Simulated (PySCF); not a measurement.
Compound: C6H10.
SMILES: `CC(C)C=C=C`

Computed with TDDFT PBE0/def2-SVPD, vertical, gas phase, core orbitals frozen in the response in PySCF. One conformer (not necessarily the lowest) at the GFN2-xTB geometry, without solvent, vibrations or thermal averaging. Torsions of this conformer, `[CH2:1]=[C:2]=[CH:3][CH:4]([CH3:5])[CH3:6]`: C2–C3–C4–C5 119°.

Problem. What does the calculation give for the low-lying excited states?

Solution. 

```
state  E (eV)  λ (nm)  ν̃ (cm⁻¹)       f  |μ| (D)  symmetry   main configurations (H = HOMO, L = LUMO)
   S1    5.79   214.2      46680  0.0001     0.05         –                                  H→L (89%)
   S2    6.35   195.3      51200  0.0004     0.12         –                              H-1→L+1 (93%)
   S3    6.95   178.5      56020   0.017     0.80        A″                                H→L+2 (89%)
   S4    7.11   174.5      57310  0.0066     0.49        A′    H-1→L (53%), H→L+1 (24%), H-1→L+2 (17%)
   S5    7.30   169.8      58900   0.112     2.01        A′  H-1→L+2 (46%), H→L+1 (38%), H-1→L+3 (12%)
   S6    7.58   163.6      61110   0.010     0.60        A″                                H→L+3 (94%)
   S7    7.66   161.8      61800   0.841     5.38        A′      H-1→L (34%), H→L+1 (26%), H→L+5 (11%)
   S8    7.75   159.9      62540  0.0025     0.29        A″                                H→L+4 (97%)
```

Triplets, Tamm–Dancoff:

| state | E (eV) | λ (nm) | main configurations (H = HOMO, L = LUMO) |
| --- | --- | --- | --- |
| T1 | 4.61 | 268.8 | H→L+1 (52%), H-1→L (36%) |
| T2 | 4.85 | 255.7 | H-1→L (47%), H→L+1 (41%) |
| T3 | 5.40 | 229.7 | H→L (88%) |

The lowest singlet lies at 5.79 eV (214 nm, ultraviolet) and is dark (f under 0.0005); its leading configuration is HOMO→LUMO (89%). The strongest level in the table is S7 at 7.66 eV (162 nm, f = 0.841). Löwdin shares by element: HOMO carbon 82% or more (atoms not listed hold the other 19%); LUMO carbon 65% or more, hydrogen 8% or more (atoms not listed hold the other 27%). The listed states span 1.97 eV, and the widest gap between neighbours is 0.60 eV (S2 to S3). The oscillator strengths of these states sum to 0.989; summed over the whole spectrum of an exact calculation they would give the number of electrons, 46 (Thomas–Reiche–Kuhn). Weighted by f, the mean energy of these states is 7.60 eV. Symmetry labels in Cs follow from the direction of the transition dipole and are given only for states with f of 0.002 or more. Only the lowest 8 singlets were computed, as vertical energies without vibronic structure.

Cost: the TDDFT PBE0/def2-SVPD run behind this (16 atoms in its input) needed 48 s (wall time) on one thread of Arm Neoverse N1, with a peak memory of 0.79 GiB. The host was shared with other jobs, which can slow a run.
